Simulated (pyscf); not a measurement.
:HSi–AsH₂ [singlet] + water (H₂O) → O=SiH–AsH₂ + hydrogen (H₂), a concerted two-bond exchange (singlet surface; H–O, H–O broken, O–Si, H–H formed). Optimised with ωB97X-D3(BJ)/def2-SVP in PySCF. Energies in eV from the separated reactants.

Small-basis levels: PySCF, no dispersion term, spherical d functions. 

**Question.** In single points B3LYP/LANL2DZ puts the saddle at 2.04 eV and the reaction energy at -0.41 eV. Should these be trusted to within a few kcal/mol? Compare with ωB97M-D3(BJ)/def2-TZVP.

**Answer.** ωB97M-D3(BJ)/def2-TZVP gives ΔE‡ = 2.39 eV and ΔE = -0.99 eV. B3LYP/LANL2DZ lies 0.35 eV under it in the barrier and 0.58 eV over it in the reaction energy, so on this step it does not hold to within 0.13 eV. ωB97M-D3(BJ)/def2-TZVP has limits of its own. On the reactant side the descent ends in an adduct with a O–Si contact, 0.74 eV under the separated species and 3.20 eV under the saddle at ωB97X-D3(BJ)/def2-TZVP. What is counted as formed (O–Si) is already present as a longer contact in the reactant adduct; forming that adduct is a step of its own. From the product side, [O=SiH]• + AsH₂• + H₂ lies, by one bond made or cut, 0.67 eV under this saddle at ωB97M-D3(BJ)/def2-TZVP. The same reactants have a lower exit, to HO–Si:–AsH₂ [singlet] + H₂ (barrier +0.28 eV at ωB97M-D3(BJ)/def2-TZVP, against +2.39 eV here). :HSi–AsH₂ [singlet] lies 0.73 eV over its isomer H₂Si=AsH (electronic energy, ωB97M-D3(BJ)/def2-TZVP). O=SiH–AsH₂ lies 0.53 eV over its isomer HO–SiH=AsH (electronic energy, ωB97M-D3(BJ)/def2-TZVP). One saddle was located; it need not be the lowest between these sides. One closed-shell reference is unstable to symmetry breaking; treat the single-reference values with care. In the def2 sets elements up to Kr have no core potential.
